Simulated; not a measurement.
Program: an electronic-structure code.

input.yaml

```yaml
crystal:
  periodic: [false, false, false]
  atoms:
    - { symbol: Si, position_ang: [0.006454, 0.001863, -0.028005] }
    - { symbol: H, position_ang: [0.08956, -0.096097, 1.462833] }
    - { symbol: H, position_ang: [1.404546, 0.104067, -0.551242] }
    - { symbol: C, position_ang: [-0.960085, 1.550558, -0.506713] }
    - { symbol: H, position_ang: [-1.991875, 1.505582, -0.121243] }
    - { symbol: H, position_ang: [-0.485624, 2.45757, -0.098893] }
    - { symbol: H, position_ang: [-1.011956, 1.659107, -1.60251] }
    - { symbol: C, position_ang: [-0.81275, -1.552305, -0.717135] }
    - { symbol: H, position_ang: [-1.835841, -1.665699, -0.322669] }
    - { symbol: H, position_ang: [-0.876203, -1.50879, -1.816797] }
    - { symbol: H, position_ang: [-0.243426, -2.455955, -0.446327] }
basis:
  gaussian: { orbitals: def2-SVP }
hamiltonian:
  xc: b3lyp
  dispersion: d4
md:
  timestep: 0.25
  n_steps: 25
  ensemble: nve
  temperature: 500.0
  initial_velocities: maxwell_boltzmann
  seed: 810246
  masses: [{ species: H, mass: 2.014 }]
  temperature_schedule: [{ n_steps: 10, end_temperature: 100.0 }]
```

Command:

```bash
$ dft run input.yaml --threads 1 --pin off --max-ram 2048MiB --backend cpu --events-out ev --progress --plain --runs-dir out
```

Does this input run?

The program refused the input.

```
Error: invalid value for `md.temperature_schedule`: only applies to ensemble: nvt_langevin, nvt_nose_hoover or npt_langevin, whose set-point it moves — drop it or switch ensemble
```

Time and hardware: the B3LYP-D4/def2-SVP dynamics run behind this (11 atoms in its input) lasted 0.03 s of wall time on one thread of Arm Neoverse V1. The host was shared with other jobs. The program was a development build.
